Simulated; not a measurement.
Rock-salt YN, treated with B3LYP (VWN-RPA form) (plane waves, PAW).

Run with plane-wave cutoff 520 eV, 10×10×10 k mesh, finite displacements, scalar-relativistic PAW data made under PBE.

Cell (relaxed at this level):

YN is modelled in the cubic space group Fm-3m (No. 225), the rock salt structure, Pearson symbol cF8. Lattice parameters: a = 4.924 Å, b = 4.924 Å, c = 4.924 Å, α = 90.00°, β = 90.00°, γ = 90.00°. Y on 4a sees 6 N at 2.462 Å (octahedral). N on 4b sees 6 Y at 2.462 Å (octahedral). (Neighbours: up to the widest gap in distance over summed covalent radii, below 1.35, at either atom; cation-cation and far metal-metal contacts left out.)
(The calculation used a cell of 2 atoms; values per cell refer to that cell.)

Question: Estimate the TO(Γ) frequency that the calculation returns.

Answer: 
TO(Γ) frequency: 186 cm⁻¹
